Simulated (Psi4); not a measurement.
# AlO (oxoaluminum), step by step

We compute a structure relaxation (UB97-3c/def2-mTZVP), then vibrational wavenumbers, then a single-point energy (UCCSD(T)/cc-pVTZ), then a single-point energy (UCCSD(T)/cc-pVTZ), then the energy (UCCSD(T)/cc-pVTZ) of AlO (oxoaluminum). 

The results are computed with Psi4 1.11.

**1. Starting point**

AlO: 2 atoms, total charge 0, spin state doublet. SMILES: `[O]=[Al]`. The shape comes from GFN2-xTB, which is rough for such elements, and wasn't checked as a minimum. The run starts from this shape.

Bond lengths: O1–Al2 1.570 Å.

**2. A geometry optimisation at UB97-3c/def2-mTZVP (density fitting) (run 1)**

File input.in:

```
memory 1600 MB

molecule {
  0 2
  O      0.000000     0.000000     0.000000
  Al     0.000000     0.000000     1.570050
  symmetry c1
}

set globals {
  reference uks
  geom_maxiter 60
}

E, wfn = optimize("b97-3c", return_wfn=True)
print_variables()
```

Run with:

```sh
$ psi4 -n 1 input.in input.out
```

input.out:

```text
[...]
  Running in c1 symmetry.
[...]
  Nuclear repulsion =   35.052660685761602
[...]
  Multiplicity = 2
[...]
  Nalpha       = 11
  Nbeta        = 10
[...]
    Number of basis functions: 46
[...]
   @DF-UKS iter   1:  -316.94997072149852    7.24024e-02   2.44328e-02 DIIS/ADIIS
[...]
   @DF-UKS iter   9:  -317.51789551044885   -3.97904e-13   3.91841e-09 DIIS
[...]
   @S^2 Observed:                7.562746588E-01
[...]
  @DF-UKS Final Energy:  -317.51789551044885
   => Energetics <=
    Nuclear Repulsion Energy =             33.7732428573382819
    One-Electron Energy =                -508.5074485810765736
    Two-Electron Energy =                 184.3015328767332903
    DFT Exchange-Correlation Energy =     -27.0801064198970494
    Empirical Dispersion Energy =          -0.0051162435467805
    VV10 Nonlocal Energy =                  0.0000000000000000
    Total Energy =                       -317.5178955104488523
[...]
  -Total Gradient:
     Atom            X                  Y                   Z
    ------   -----------------  -----------------  -----------------
       1       -0.000000000000    -0.000000000000     0.000266097881
       2       -0.000000000000     0.000000000000    -0.000303960497
[...]
```

Standard output:

```text
Optimizer: Optimization complete!
```

It took 13 s on 1 thread of Intel Xeon Platinum 8259CL at 2.50GHz (Skylake/Cascade Lake), shared host; peak memory 0.29 GiB.

The path in brief:

| step | energy from the first frame kept (eV) | largest force (eV/Å) |
| --- | --- | --- |
| 0 | 0.0000 | 2.4531 |
| 1 | -0.0644 | 0.5928 |
| 2 | -0.0690 | 0.0914 |
| 3 | -0.0691 | 0.0156 |

After the run. Bond lengths: O1–Al2 1.630 Å.

**3. The harmonic vibrations at UB97-3c/def2-mTZVP (density fitting) (run 2)**

File calc.in:

```
memory 1.6 GB

molecule system {
  0 2
  O      0.000000     0.000000    -0.037341
  Al     0.000000     0.000000     1.592186
  units angstrom
  symmetry c1
}

set {
  reference uks
  t 298.15
  rotational_symmetry_number 1
}

e_tot, wfn = freq('b97-3c', return_wfn=True)
```

Run with:

```sh
$ psi4 -n 1 calc.in calc.out
```

calc.out:

```text
[...]
  Running in c1 symmetry.
[...]
  Nuclear repulsion =   33.773254392029095
[...]
  Multiplicity = 2
[...]
  Nalpha       = 11
  Nbeta        = 10
[...]
    Number of basis functions: 46
[...]
   @DF-UKS iter   1:  -316.95352081289826    4.04494e-02   2.41299e-02 ADIIS/DIIS
[...]
   @DF-UKS iter  14:  -317.51789475635536   -1.64846e-12   8.34122e-09 DIIS
[...]
   @S^2 Observed:                7.562573108E-01
[...]
  @DF-UKS Final Energy:  -317.51789475635536
   => Energetics <=
    Nuclear Repulsion Energy =             33.7905683372719423
    One-Electron Energy =                -508.5427038089581515
    Two-Electron Energy =                 184.3198711814445971
    DFT Exchange-Correlation Energy =     -27.0805051386799853
    Empirical Dispersion Energy =          -0.0051253274337598
    VV10 Nonlocal Energy =                  0.0000000000000000
    Total Energy =                       -317.5178947563553606
[...]
  -Total Gradient:
     Atom            X                  Y                   Z
    ------   -----------------  -----------------  -----------------
       1       -0.000000000000     0.000000000000     0.000826884231
       2       -0.000000000000    -0.000000000000    -0.000858162768
[...]
  ==> Harmonic Vibrational Analysis <==
[...]
  Freq [cm^-1]                 963.4423
[...]
  IR activ [km/mol]            11.8020
[...]
  Total E_0, Enthalpy at 0 [K]                                                         -317.51570063 [Eh]
[...]
  Total H, Enthalpy at  298.15 [K]                                                     -317.51235357 [Eh]
[...]
  Total G, Gibbs energy at  298.15 [K]                                                 -317.53714798 [Eh]
[...]
```

Run time: 23 s. Hardware: 1 thread of Intel Xeon Platinum 8259CL at 2.50GHz (Skylake/Cascade Lake), shared host; peak memory 0.28 GiB.

**4. A single-point energy at UCCSD(T)/cc-pVTZ (run 3)**

File input.in:

```
memory 1600 MB

molecule geom {
  0 2
  O
  Al 1 R2

  R2 = 1.629527
  symmetry c1
}

set basis cc-pVTZ
set reference uhf
set scf_type pk
set freeze_core true

energy("ccsd(t)")
print_variables()
```

Run with:

```sh
$ psi4 -n 1 input.in input.out
```

input.out:

```text
Psi4 1.11 release

   => Loading Basis Set <=

    Name: CC-PVTZ
    Role: ORBITAL
    Keyword: BASIS

         ---------------------------------------------------------
                                   SCF
                              UHF Reference
                        1 Threads,   1525 MiB Core
         ---------------------------------------------------------

  ==> Geometry <==

    Molecular point group: c1
    Full point group: C_inf_v

    Geometry (in Angstrom), charge = 0, multiplicity = 2:

[... 87 lines left out ...]
   @UHF iter   3:  -316.75748918800690   -7.39891e-01   8.92234e-04 ADIIS/DIIS
[... 5 lines left out ...]
   @UHF iter   9:  -316.75463348472459    9.51840e-03   1.02720e-03 ADIIS/DIIS
[... 6 lines left out ...]
   @UHF iter  96:  -316.75833830857806    7.66675e-03   1.11582e-03 ADIIS/DIIS
[... 5 lines left out ...]
PsiException: Could not converge SCF iterations in 100 iterations.
[... 1 line left out ...]
  Failed to converge.
[... 4 lines left out ...]
psi4.driver.p4util.exceptions.SCFConvergenceError: Could not converge SCF iterations in 100 iterations.

Printing out the relevant lines from the Psithon --> Python processed input file:
    core.IO.set_default_namespace("geom")
    core.set_global_option("BASIS", "cc-pVTZ")
    core.set_global_option("REFERENCE", "uhf")
    core.set_global_option("SCF_TYPE", "pk")
    core.set_global_option("FREEZE_CORE", "true")
--> energy("ccsd(t)")
    print_variables()

!-------------------------------------------------------!
!                                                       !
!  Could not converge SCF iterations in 100 iterations. !
!                                                       !
!-------------------------------------------------------!

    Psi4 run time: 0:00:06.80
```

It took 9.3 s on 1 thread of Intel Xeon Platinum 8259CL at 2.50GHz (Skylake/Cascade Lake), shared host; peak memory 0.42 GiB.

No converged result was reached.

**5. The energy at UCCSD(T)/cc-pVTZ (mom start 5) (run 4)**

Changes to input.in since step 4:

```diff
@@ -15,2 +15,4 @@
 set freeze_core true
+set mom_start 5
+set maxiter 100
```

Run with:

```sh
$ psi4 -n 1 input.in input.out
```

input.out:

```text
Psi4 1.11 release

   => Loading Basis Set <=

    Name: CC-PVTZ
    Role: ORBITAL
    Keyword: BASIS

         ---------------------------------------------------------
                                   SCF
                              UHF Reference
                        1 Threads,   1525 MiB Core
         ---------------------------------------------------------

  ==> Geometry <==

    Molecular point group: c1
    Full point group: C_inf_v

    Geometry (in Angstrom), charge = 0, multiplicity = 2:

[... 87 lines left out ...]
   @UHF iter   3:  -316.75748918800690   -7.39891e-01   8.92234e-04 DIIS/ADIIS
[... 5 lines left out ...]
   @UHF iter   9:  -316.75463348472459    9.51840e-03   1.02720e-03 DIIS/ADIIS/MOM
[... 6 lines left out ...]
   @UHF iter  96:  -314.12571381911204   -1.17160e-03   4.39151e-04 DIIS/ADIIS/MOM
[... 5 lines left out ...]
PsiException: Could not converge SCF iterations in 100 iterations.
[... 1 line left out ...]
  Failed to converge.
[... 4 lines left out ...]
psi4.driver.p4util.exceptions.SCFConvergenceError: Could not converge SCF iterations in 100 iterations.

Printing out the relevant lines from the Psithon --> Python processed input file:
    core.set_global_option("REFERENCE", "uhf")
    core.set_global_option("SCF_TYPE", "pk")
    core.set_global_option("FREEZE_CORE", "true")
    core.set_global_option("MOM_START", 5)
    core.set_global_option("MAXITER", 100)
--> energy("ccsd(t)")
    print_variables()

!-------------------------------------------------------!
!                                                       !
!  Could not converge SCF iterations in 100 iterations. !
!                                                       !
!-------------------------------------------------------!

    Psi4 run time: 0:00:04.90
```

Run time: 6.9 s. Hardware: 1 thread of Intel Xeon Platinum 8259CL at 2.50GHz (Skylake/Cascade Lake), shared host; peak memory 0.42 GiB.

The iterations ended before the threshold was met.

**6. A single-point energy at UCCSD(T)/cc-pVTZ (run 5)**

Changes to input.in since step 5:

```diff
@@ -15,4 +15,5 @@
 set freeze_core true
-set mom_start 5
 set maxiter 100
+set soscf true
+set soscf_start_convergence 0.001
```

Run with:

```sh
$ psi4 -n 1 input.in input.out
```

input.out:

```text
[...]
  Running in c1 symmetry.
[...]
  Nuclear repulsion =   33.773254392029102
[...]
  Multiplicity = 2
[...]
  Nalpha       = 11
  Nbeta        = 10
[...]
    Number of basis functions: 64
[...]
   @UHF iter   1:  -316.49152920799565   -7.52158e-01   1.16656e-02 DIIS/ADIIS
[...]
   @UHF iter  44:  -316.77623839124283   -5.91172e-12   9.27304e-09 SOSCF, nmicro=conv
[...]
   @S^2 Observed:                8.073063457E-01
[...]
  @UHF Final Energy:  -316.77623839124283
   => Energetics <=
    Nuclear Repulsion Energy =             33.7732543920291022
    One-Electron Energy =                -508.0303421693491259
    Two-Electron Energy =                 157.4808493860772103
    Total Energy =                       -316.7762383912428277
  UHF NO Occupations:
  HONO-2 :    9  A 1.9973122
  HONO-1 :   10  A 1.9777165
[...]
 Multipole Moments:
 ------------------------------------------------------------------------------------
     Multipole            Electronic (a.u.)      Nuclear  (a.u.)        Total (a.u.)
 ------------------------------------------------------------------------------------
 L = 1.  Multiply by 2.5417464519 to convert [e a0] to [Debye]
 Dipole X            :         -0.0000002            0.0000000           -0.0000002
 Dipole Y            :          0.0000001            0.0000000            0.0000001
 Dipole Z            :          1.4162014           -0.5673725            0.8488289
 Magnitude           :                                                    0.8488289
[...]
      * MP2 total energy                      = -317.038519864270938
[...]
      * CCSD total energy                     = -317.068745560642697
[...]
      * CCSD(T) total energy                     = -317.082457408034998
[...]
```

It took 28 s on 1 thread of Intel Xeon Platinum 8259CL at 2.50GHz (Skylake/Cascade Lake), shared host; peak memory 0.43 GiB.

**7. Results**

```
                                                                            quantity                      value
                                  run 1, UB97-3c/def2-mTZVP: total energy at the end              -317.51790 Eh
                                            run 1, UB97-3c/def2-mTZVP: dipole moment                     3.96 D
                       run 1, UB97-3c/def2-mTZVP: HOMO energy (highest over α and β)                   -6.34 eV
                        run 1, UB97-3c/def2-mTZVP: LUMO energy (lowest over α and β)                   -5.31 eV
                                              run 1, UB97-3c/def2-mTZVP: bond length                    1.630 Å
                                                     run 1, UB97-3c/def2-mTZVP: ⟨S²⟩                      0.756
                                      run 2, UB97-3c/def2-mTZVP: harmonic wavenumber                   963 cm⁻¹
                                        run 2, UB97-3c/def2-mTZVP: zero-point energy                 5.8 kJ/mol
run 2, UB97-3c/def2-mTZVP: ideal-gas entropy at 298.15 K (symmetry number 1 as used)           52.2 cal/(mol K)
                                               run 5, UCCSD(T)/cc-pVTZ: total energy              -317.08246 Eh
 run 5, UCCSD(T)/cc-pVTZ: HOMO energy (Hartree–Fock orbitals) (highest over α and β)                   -9.62 eV
  run 5, UCCSD(T)/cc-pVTZ: LUMO energy (Hartree–Fock orbitals) (lowest over α and β)                    0.65 eV
                run 5, UCCSD(T)/cc-pVTZ: correlation energy (6 core orbitals frozen)                 -306.2 mEh
                                             run 5, UCCSD(T)/cc-pVTZ: (T) correction                 -13.71 mEh
                          run 5, UCCSD(T)/cc-pVTZ: ⟨S²⟩ of the reference determinant                      0.807
                                              run 5, UCCSD(T)/cc-pVTZ: T1 diagnostic                      0.143
                                                             run 3, UCCSD(T)/cc-pVTZ  no result (not converged)
                                                             run 4, UCCSD(T)/cc-pVTZ  no result (not converged)
```

The optimisation (run 1, UB97-3c/def2-mTZVP) took 4 steps and changed the energy by -0.069 eV. The one mode (run 2, UB97-3c/def2-mTZVP) is real, so the shape is a minimum at this level. The T1 diagnostic (run 5, UCCSD(T)/cc-pVTZ) of 0.143 is above the customary mark for such species, so a single reference may not serve. The triples (run 5, UCCSD(T)/cc-pVTZ) make up 4.5 % of the correlation energy. 2 of the 5 runs did not end normally.
